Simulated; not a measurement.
**Question.** Name a neutral molecule of C, F, N and H with LUMO energy (PBE/def2-TZVPP) between -0.10 and 0.20 eV and HOMO energy (B3LYP/def2-TZVPP) between -6.35 and -6.05 eV (PBE0-D4/def2-TZVP geometry).

**Answer.** `FC1=CCN1` (0.00 eV, -6.31 eV); `NC#CF` (-0.04 eV, -6.27 eV). Other molecules can fit too; these were computed, each in one conformer that needn't be the lowest.

B3LYP here is the variant with VWN-RPA as its local correlation; programs differ in this.

Wall-clock times of runs on species here: PBE0-D4/def2-TZVP vibrational analysis (2 runs), 45 s to 2.5 min each. They ran on 2 threads of Arm Neoverse V1 or Intel Xeon 6975P-C. Shared hosts; development build.
